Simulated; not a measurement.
C3H5FO, SMILES `C=CC(O)F`. Total charge 0; spin multiplicity 1. All single points use the PBE0-D4/def2-TZVP geometry. It is one conformer, not always the lowest.

```xyz
10

C     1.080   -0.959   -0.234
C     0.463    0.163   -0.568
C    -0.870    0.575   -0.025
O    -1.250   -0.070    1.122
F    -0.816    1.948    0.195
H     2.044   -1.218   -0.656
H     0.636   -1.666    0.459
H     0.898    0.853   -1.284
H    -1.673    0.414   -0.752
H    -0.512   -0.040    1.743
```

(1) What is the dipole moment at B3LYP/def2-TZVPP? (Estimate.)

(2) And with PBE, r2SCAN, ωB97M-V? (Estimate.)

(3) Give the Mulliken charges with B3LYP, r2SCAN, PBE in def2-TZVPP. (Best estimate.)

Results:

(1) The calculation gave: 2.10 D, with components (1.53, -1.38, -0.43) D in this frame, pointing from negative to positive charge.

(2) The program gave: PBE 1.97 D, r2SCAN 2.04 D, ωB97M-V 2.10 D.

(3) The program gave:
```
atom  B3LYP  r2SCAN    PBE
  C1  -0.22   -0.19  -0.20
  C2  -0.17   -0.13  -0.15
  C3   0.33    0.39   0.26
  O4  -0.30   -0.32  -0.26
  F5  -0.24   -0.23  -0.19
  H6   0.11    0.09   0.10
  H7   0.11    0.09   0.09
  H8   0.12    0.09   0.10
  H9   0.08    0.03   0.06
 H10   0.19    0.20   0.19
```

B3LYP here is the variant with VWN-RPA as its local correlation; programs differ in this.

Wall-clock times of runs on this molecule (10 atoms): PBE0-D4/def2-TZVPP single point, 1.6 s; wB97M-V/def2-TZVPP single point, 7 s; PBE0-D4/def2-TZVP relaxation, 18 s. They ran on 4 threads of Arm Neoverse V2. The hosts were shared, and the program was a development build.
